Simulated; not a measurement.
System: C₂H₉P₂Si (charge 0, doublet). It need not be the lowest isomer of its formula. 
Structure (B3LYP-D3(BJ)/def2-TZVP minimum search):
SMILES: [CH2][Si](C)(P)P
```xyz
14

C     -0.6822     1.5751    -1.2287
Si    -0.3721     0.1188    -0.1614
C     -1.9314    -0.8923     0.0898
P      1.2103    -1.2609    -1.0550
P      0.3743     0.8540     1.8572
H     -1.5658     1.6680    -1.8514
H      0.0443     2.3705    -1.3527
H     -2.3185    -1.2494    -0.8671
H     -2.7065    -0.2911     0.5688
H     -1.7360    -1.7622     0.7191
H      0.6901    -1.2359    -2.3768
H      2.1427    -0.2204    -1.2980
H      1.0169    -0.3664     2.1957
H      1.5552     1.4313     1.3209
```
Charge 0, spin multiplicity 2.


Property: enthalpy of formation at 298 K (from the atomisation energy, B3LYP-D3(BJ)/def2-TZVP harmonic zero-point and thermal terms from the program, and the atoms' enthalpies of formation in the G2/97 table, which holds older values for B and Si; no spin-orbit terms, and no core term in the frozen-core levels), in kJ/mol. Cores are frozen in the correlated levels unless marked. Open shells are spin-unrestricted. No spin-orbit coupling. Non-relativistic. The coupled-cluster limit lacks core correlation, which all-electron functionals hold. CBS marks a two-point X^-3 extrapolation of the correlation energy; Hartree-Fock from the larger set. [CCSD(T)-MP2]/basis is that difference in the basis named.

| level | program | enthalpy of formation at 298 K (kJ/mol) | minus last row |
|---|---|---|---|
| B2GP-PLYP/def2-TZVPD | unnamed code | 189.6 | 94.0 |
| RPA@PBE/cc-pV(Q+d)Z | unnamed code | 304.7 | 209.1 |
| MP2/CBS(cc-pV(T+d)Z,cc-pV(Q+d)Z) | unnamed code | 118.0 | 22.4 |
| SCS-MP2/STO-3G | unnamed code | -227.0 | -322.6 |
| SCS-MP2/cc-pV(Q+d)Z | unnamed code | 128.9 | 33.3 |
| RI-MP2/CBS(cc-pV(T+d)Z,cc-pV(Q+d)Z)+[CCSD(T)-MP2]/cc-pV(T+d)Z | unnamed code | 99.0 | 3.4 |
| CCSD(T)/CBS(cc-pV(T+d)Z,cc-pV(Q+d)Z) | unnamed code | 95.6 | 0.0 |
